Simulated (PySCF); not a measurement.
Gas-phase reaction: 4 C4H10 (isobutane) → C4H8 (1-butene) + 4 C3H8

Method: PySCF energies plus ideal-gas RRHO corrections (1 bar). Table values come from the NASA 1993 polynomials. † marks an energy on the PBE0/def2-TZVP geometry and frequencies. MP2 freezes the core. All species are closed-shell singlets. MP2 isn't extrapolated to the basis-set limit.

MP2/def2-TZVPP† gives ΔH°(298 K) = 132.0 kJ.

Task: What does PBE0/def2-SVP† give, and where does the table lie?

Result: PBE0/def2-SVP†: 121.0 kJ. Table: 120.7 kJ.
